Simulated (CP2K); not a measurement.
# GFN2-xTB run of C2H7Al (SMILES [CH3][AlH][CH3])

What is the energy change on altering one bond length of C2H7Al at GFN2-xTB? 

Program for the calculation: CP2K 2026.2.

2 further runs of the same task are left out: 2 set aside as unsound or not needed.

## Step 1: The system as given

C2H7Al has 10 atoms, charge 0, and is taken as a singlet. SMILES: `[CH3][AlH][CH3]`. The coordinates come from a PBE0-D4/def2-TZVP relaxation.

Bond lengths: C1–Al2 1.954 Å, Al2–C3 1.954 Å, C1–H4 1.095 Å, C1–H5 1.092 Å, C1–H6 1.096 Å, Al2–H7 1.595 Å, C3–H8 1.093 Å, C3–H9 1.095 Å, C3–H10 1.096 Å. Some angles: C1–Al2–C3 121.2°, C1–Al2–H7 120.2°, C3–Al2–H7 118.5°, Al2–C1–H4 111.1°, Al2–C1–H5 113.4°, Al2–C1–H6 110.4°, Al2–C3–H8 113.4°, Al2–C3–H9 111.0°, Al2–C3–H10 110.5°, H4–C1–H5 108.0°.

## Step 2: The energy at GFN2-xTB

run.inp reads:

```
&GLOBAL
 PROJECT run
 RUN_TYPE ENERGY
 PRINT_LEVEL MEDIUM
&END GLOBAL

&FORCE_EVAL
 METHOD Quickstep
 &DFT
  CHARGE 0
  MULTIPLICITY 1
  ! Quickstep
  &QS
   METHOD XTB
   EPS_DEFAULT 1.0E-10
   &XTB
    GFN_TYPE TBLITE
    &TBLITE
     METHOD GFN2
    &END TBLITE
    CHECK_ATOMIC_CHARGES F
   &END XTB
  &END QS
  ! cluster boundary conditions
  &POISSON
   PERIODIC NONE
   POISSON_SOLVER ANALYTIC
  &END POISSON
  &SCF
   SCF_GUESS ATOMIC
   EPS_SCF 1.0E-07
   MAX_SCF 150
   ADDED_MOS 2
   &DIAGONALIZATION
    ALGORITHM STANDARD
   &END DIAGONALIZATION
   &MIXING
    METHOD DIRECT_P_MIXING
    ALPHA 0.4
   &END MIXING
   &SMEAR ON
    METHOD FERMI_DIRAC
    ELECTRONIC_TEMPERATURE [K] 300
   &END SMEAR
  &END SCF
  ! extra output
  &PRINT
   &MOMENTS
    PERIODIC F
    REFERENCE COM
    MAX_MOMENT 1
   &END MOMENTS
   &MO ON
    ENERGIES T
    OCCUPATION_NUMBERS T
    NDIGITS 6
    &EACH
     QS_SCF 0
    &END EACH
    ADD_LAST NUMERIC
   &END MO
   &HIRSHFELD OFF
   &END HIRSHFELD
  &END PRINT
 &END DFT
 &SUBSYS
  &CELL
   ABC [angstrom] 13.8 13.7 13.6
   PERIODIC NONE
  &END CELL
  &COORD
   C      5.829750     7.902200     5.996600
   Al     7.545650     7.000400     6.243500
   C      7.952750     6.029600     7.889600
   H      4.994850     7.211800     6.158700
   H      5.711850     8.347100     5.006100
   H      5.708550     8.702300     6.736300
   H      8.654550     7.057400     5.098700
   H      7.117850     5.998600     8.593900
   H      8.250750     4.997700     7.674200
   H      8.805150     6.487700     8.404400
  &END COORD
 &END SUBSYS
&END FORCE_EVAL
```

On the command line:

```sh
$ OMP_NUM_THREADS=1 cp2k.psmp -i run.inp > run.out 2>&1
```

What it wrote:

```text
CP2K| version string:                                       CP2K version 2026.2
[...]
 GLOBAL| Method name                                                        CP2K
[...]
 GLOBAL| Run type                                                         ENERGY
[...]
                             - Atoms:                                         10
[...]
                             - Spherical basis functions:                     24
[...]
 Number of electrons:                                                         18
[...]
  *** SCF run converged in    18 steps ***
[...]
  Fermi energy:                                                -0.22875720768576
[...]
 TB_DIPOLE| Moment [Debye]         -0.78360759      -0.03182981       0.75638369
 TB_DIPOLE| Derivative [a.u.]       0.00000000       0.00000000       0.00000000
[...]
 ENERGY| Total FORCE_EVAL ( QS ) energy [hartree]             -8.882489657155979
[...]
```

It took 0.22 s on 1 thread of Arm Neoverse V2, shared host.

## Step 3: The distorted shape

molecule.inp reads:

```
&GLOBAL
  PROJECT_NAME molecule
  RUN_TYPE ENERGY
  PRINT_LEVEL MEDIUM
&END GLOBAL

&FORCE_EVAL
  METHOD Quickstep
  &DFT
    &QS
      METHOD XTB
      EPS_DEFAULT 1.0E-10
      &XTB
        GFN_TYPE TBLITE
        &TBLITE
          METHOD GFN2
        &END TBLITE
        CHECK_ATOMIC_CHARGES F
      &END XTB
    &END QS
    # isolated system
    &POISSON
      PERIODIC NONE
      POISSON_SOLVER ANALYTIC
    &END POISSON
    &SCF
      SCF_GUESS ATOMIC
      EPS_SCF 1.0E-07
      MAX_SCF 150
      ADDED_MOS 2
      &DIAGONALIZATION
        ALGORITHM STANDARD
      &END DIAGONALIZATION
      &MIXING
        METHOD DIRECT_P_MIXING
        ALPHA 0.4
      &END MIXING
      &SMEAR ON
        METHOD FERMI_DIRAC
        ELECTRONIC_TEMPERATURE [K] 300
      &END SMEAR
    &END SCF
    &PRINT
      &MOMENTS
        PERIODIC F
        REFERENCE COM
        MAX_MOMENT 1
      &END MOMENTS
      &MO ON
        ENERGIES T
        OCCUPATION_NUMBERS T
        NDIGITS 6
        &EACH
          QS_SCF 0
        &END EACH
        ADD_LAST NUMERIC
      &END MO
      &HIRSHFELD OFF
      &END HIRSHFELD
    &END PRINT
  &END DFT
  # atoms, cell and kinds
  &SUBSYS
    # vacuum box
    &CELL
      ABC 13.8 13.9 13.6
      PERIODIC NONE
    &END CELL
    &COORD
      C      5.829750     8.079606     5.996600
      Al     7.545650     7.177806     6.243500
      C      7.952750     6.207006     7.889600
      H      4.994850     7.389206     6.158700
      H      5.711850     8.524506     5.006100
      H      5.708550     8.879706     6.736300
      H      8.654550     7.234806     5.098700
      H      7.117850     6.176006     8.593900
      H      8.295458     5.020294     7.641884
      H      8.805150     6.665106     8.404400
    &END COORD
  &END SUBSYS
&END FORCE_EVAL
```

On the command line:

```sh
$ OMP_NUM_THREADS=1 cp2k.psmp molecule.inp > molecule.out
```

What it wrote:

```text
CP2K| version string:                                       CP2K version 2026.2
[...]
 GLOBAL| Method name                                                        CP2K
[...]
 GLOBAL| Run type                                                         ENERGY
[...]
                             - Atoms:                                         10
[...]
                             - Spherical basis functions:                     24
[...]
 Number of electrons:                                                         18
[...]
  *** SCF run converged in    18 steps ***
[...]
  Fermi energy:                                                -0.22949594949767
[...]
 TB_DIPOLE| Moment [Debye]         -0.86769251       0.12053603       0.76488843
 TB_DIPOLE| Derivative [a.u.]       0.00000000       0.00000000       0.00000000
[...]
 ENERGY| Total FORCE_EVAL ( QS ) energy [hartree]             -8.872081946533978
[...]
```

Run time: 0.22 s. Hardware: 1 thread of Arm Neoverse V2, shared host.

## Step 4: What came out

Level: GFN2-xTB.

| quantity | value |
| --- | --- |
| first shape: total energy | -8.88249 Eh |
| first shape: dipole moment (from atomic charges alone) | 1.09 D |
| first shape: HOMO energy | -10.08 eV |
| first shape: LUMO energy | -5.33 eV |
| first shape: HOMO–LUMO gap | 4.75 eV |
| first shape: dispersion energy | -9.39 kJ/mol |
| distorted shape: total energy | -8.87208 Eh |
| distorted shape: dipole moment (from atomic charges alone) | 1.16 D |
| distorted shape: HOMO energy | -10.10 eV |
| distorted shape: LUMO energy | -5.35 eV |
| distorted shape: HOMO–LUMO gap | 4.75 eV |
| distorted shape: dispersion energy | -9.46 kJ/mol |
| energy change with the C3–H9 bond stretched from 1.095 to 1.260 Å | 0.283 eV |

In words: With the C3–H9 bond stretched from 1.095 to 1.260 Å the energy rises by 0.28 eV (6.5 kcal/mol). The first shape isn't relaxed at this level, so the change isn't measured from a minimum. The dipole (first shape) comes from point charges on the atoms alone, without atomic dipoles, so it is partial. The dipole (distorted shape) comes from point charges on the atoms alone, without atomic dipoles, so it is partial.
